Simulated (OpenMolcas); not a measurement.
# NO (nitric oxide), step by step

We compute the energy (ROHF/ANO-L-MB), then a single-point energy (CASSCF(9,7)/ANO-L-VDZP), then a single-point energy (CASPT2(9,7)/ANO-L-VDZP) of NO (nitric oxide). 

The calculation is run with OpenMolcas 26.06.

### Step 1. The system as given

NO has 2 atoms, charge 0, and is taken as a doublet. SMILES: `[N]=O`. The shape is that of a GFN2-xTB optimisation.

Bond lengths: N1–O2 1.155 Å.

### Step 2. A single-point energy at ROHF/ANO-L-MB (run 1)

coord.xyz reads:

```xyz
2

N     -0.490230     0.179450    -0.247330
O      0.490230    -0.179450     0.247330
```

step1.inp reads:

```
* NO Hartree-Fock

&GATEWAY
 Coord
 coord.xyz
 Basis
 ANO-L-MB
 Group
 NoSym

&SEWARD

&SCF
 UHF
 Spin
 2
 PrOrbitals
 1 1

&RASSCF
 FileOrb
 $Project.UnaOrb
 Spin
 2
 Nactel
 1 0 0
 Inactive
 7
 Ras2
 1
 OutOrbitals
 Canonical
 OrbListing
 Nothing
```

Launch:

```console
$ export MOLCAS_MEM=1860
$ pymolcas step1.inp > step1.log
```

Log (excerpt; [...] marks lines left out):

```text
--- Start Module: gateway ---
[...]
--- Stop Module: gateway /rc=_RC_ALL_IS_WELL_ ---
[...]
      Basis functions           10
[...]
--- Start Module: scf ---
[...]
       Convergence after  20 Iterations
[...]
::    Total SCF energy                               -129.0701701529
[...]
      Total spin, S                                     0.5485026090
[...]
--- Stop Module: scf /rc=_RC_ALL_IS_WELL_ ---
[...]
--- Start Module: rasscf ---
[...]
      Number of active orbitals                  1
[...]
      Spin quantum number                      0.5
[...]
      Active orbitals                            1
[...]
      Number of CSFs                             1
[...]
      Number of root(s) required                 1
[...]
      Convergence after 11 iterations
[...]
      printout of CI-coefficients larger than  0.05 for root  1
      energy=    -129.068512
      conf/sym  1     Coeff  Weight
             1  u   1.00000 1.00000
      Natural orbitals and occupation numbers for root  1
      sym 1:   1.000000
      ************************************************************************************************************************
      *                                                    Final results                                                     *
[...]
::    RASSCF root number  1 Total energy:   -129.06851195
[...]
      Total electronic charge=   15.000000
      Total            charge=   -0.000000
[...]
      Dipole Moment (debye):
      Origin of the operator (angstrom)=    0.0326   -0.0119    0.0164
                   X= -1.8861E-01               Y=  6.9042E-02               Z= -9.5159E-02           Total=  2.2225E-01
      Quadrupole Moment (debye*angstrom):
[...]
--- Stop Module: rasscf /rc=_RC_ALL_IS_WELL_ ---
[...]
```

Run time: 4.8 s. Hardware: 1 thread of AMD EPYC 7R43 (Zen 3), shared host; peak memory 0.37 GiB.

### Step 3. The energy at CASSCF(9,7)/ANO-L-VDZP (run 2)

coord.xyz is that of step 2.

step2.input reads:

```
* NO CASSCF

&gateway
 coord=coord.xyz
 basis=ANO-L-MB
 group=NoSym

&seward

&rasscf
 fileorb=$CurrDir/step1.RasOrb
 spin=2
 nactel=9 0 0
 inactive=3
 ras2=7
 orblisting=Nothing
>>> COPY $Project.RunFile RUNFIL1
>>> COPY $Project.RasOrb INPORB

&gateway
 coord=coord.xyz
 basis=ANO-L-VDZP
 group=NoSym

&seward
>>> COPY $Project.RunFile RUNFIL2

&expbas

&rasscf
 fileorb=$Project.ExpOrb
 spin=2
 nactel=9 0 0
 inactive=3
 ras2=7
 orblisting=Nothing
 orbappear=Compact
```

Launch:

```console
$ export MOLCAS_MEM=1860
$ pymolcas step2.input > step2.log
```

Log (excerpt; [...] marks lines left out):

```text
--- Start Module: gateway ---
[...]
--- Stop Module: gateway /rc=_RC_ALL_IS_WELL_ ---
[...]
      Basis functions           10
[...]
      Number of active orbitals                  7
[...]
      Spin quantum number                      0.5
[...]
      Active orbitals                            7
[...]
      Number of CSFs                           490
[...]
      Number of root(s) required                 1
[...]
      Convergence after 11 iterations
[...]
      printout of CI-coefficients larger than  0.05 for root  1
      energy=    -129.182732
      conf/sym  1111111     Coeff  Weight
             1  2222u00  -0.96432 0.92991
            46  2220u02  -0.05435 0.00295
            53  22uduud  -0.05625 0.00316
            73  2202u20  -0.15120 0.02286
            80  2ud22u0   0.09428 0.00889
           113  0222u20  -0.05550 0.00308
[...]
      Natural orbitals and occupation numbers for root  1
      sym 1:   1.989455   1.972775   1.920072   1.974937   1.026340   0.089649   0.026771
      ************************************************************************************************************************
      *                                                    Final results                                                     *
[...]
::    RASSCF root number  1 Total energy:   -129.18273178
[...]
      Basis functions           28
[...]
--- Start Module: expbas ---
[...]
--- Stop Module: expbas /rc=_RC_ALL_IS_WELL_ ---
--- Start Module: rasscf ---
[...]
      Convergence after 10 iterations
[...]
      Natural orbitals and occupation numbers for root  1
      sym 1:   1.992687   1.926068   1.976237   1.974807   0.080211   1.022850   0.027140
      ************************************************************************************************************************
      *                                                    Final results                                                     *
[...]
::    RASSCF root number  1 Total energy:   -129.40196227
[...]
      Total electronic charge=   15.000000
      Total            charge=   -0.000000
[...]
      Dipole Moment (debye):
      Origin of the operator (angstrom)=    0.0326   -0.0119    0.0164
                   X=  1.4840E-01               Y= -5.4322E-02               Z=  7.4870E-02           Total=  1.7487E-01
      Quadrupole Moment (debye*angstrom):
[...]
--- Stop Module: rasscf /rc=_RC_ALL_IS_WELL_ ---
[...]
```

Wall time 7.8 s (1 thread of AMD EPYC 7R43 (Zen 3), shared host); peak memory 0.37 GiB.

### Step 4. The energy at CASPT2(9,7)/ANO-L-VDZP (ipea shift 0.25 Eh, pt2 variant SS) (run 3)

coord.xyz is that of step 3.

step3.input reads:

```
* NO CASPT2

&GATEWAY
  Coord=coord.xyz
  Basis=ANO-L-VDZP
  Group=NoSym

&SEWARD

&RASSCF
  FileOrb=$CurrDir/step2.RasOrb
  Spin=2
  Nactel=9 0 0
  Inactive=3
  Ras2=7
  OrbListing=Nothing
  OrbAppear=Compact

&CASPT2
  Imaginary=0.2
```

Launch:

```console
$ export MOLCAS_MEM=1860
$ pymolcas step3.input > step3.log
```

Log (excerpt; [...] marks lines left out):

```text
--- Start Module: gateway ---
[...]
--- Stop Module: gateway /rc=_RC_ALL_IS_WELL_ ---
[...]
      Basis functions           28
[...]
--- Start Module: rasscf ---
[...]
      Number of active orbitals                  7
[...]
      Spin quantum number                      0.5
[...]
      Active orbitals                            7
[...]
      Number of CSFs                           490
[...]
      Number of root(s) required                 1
[...]
      Convergence after  6 iterations
[...]
      printout of CI-coefficients larger than  0.05 for root  1
      energy=    -129.401962
      conf/sym  1111111     Coeff  Weight
             2  22220u0   0.96752 0.93609
            47  22200u2   0.06191 0.00383
            61  2u2duud   0.06272 0.00393
            81  2ud2u20   0.08871 0.00787
            96  20222u0  -0.14597 0.02131
           112  02222u0  -0.05218 0.00272
[...]
      Natural orbitals and occupation numbers for root  1
      sym 1:   1.992687   1.926068   1.976237   1.974808   0.080211   1.022850   0.027140
      ************************************************************************************************************************
      *                                                    Final results                                                     *
[...]
::    RASSCF root number  1 Total energy:   -129.40196227
[...]
      Total electronic charge=   15.000000
      Total            charge=   -0.000000
[...]
      Dipole Moment (debye):
      Origin of the operator (angstrom)=    0.0326   -0.0119    0.0164
                   X=  1.4849E-01               Y= -5.4356E-02               Z=  7.4916E-02           Total=  1.7498E-01
      Quadrupole Moment (debye*angstrom):
[...]
--- Stop Module: rasscf /rc=_RC_ALL_IS_WELL_ ---
[...]
--- Start Module: caspt2 ---
[...]
      E2 (Variational):          -0.2016290905
      Total energy:            -129.6035913561
[...]
      Reference weight:           0.94454
[...]
::    CASPT2 Root  1     Total energy:   -129.60359136
[...]
--- Stop Module: caspt2 /rc=_RC_ALL_IS_WELL_ ---
[...]
```

Run time: 4.5 s. Hardware: 1 thread of AMD EPYC 7R43 (Zen 3), shared host; peak memory 0.37 GiB.

### Step 5. Outcome

| quantity | value |
| --- | --- |
| run 1, ROHF/ANO-L-MB: total energy | -129.06851 Eh |
| run 1, ROHF/ANO-L-MB: dipole moment | 0.22 D |
| run 2, CASSCF(9,7)/ANO-L-VDZP: total energy | -129.40196 Eh |
| run 2, CASSCF(9,7)/ANO-L-VDZP: dipole moment (CASSCF density) | 0.17 D |
| run 3, CASPT2(9,7)/ANO-L-VDZP: total energy | -129.60359 Eh |
| run 3, CASPT2(9,7)/ANO-L-VDZP: dipole moment (CASSCF density) | 0.17 D |
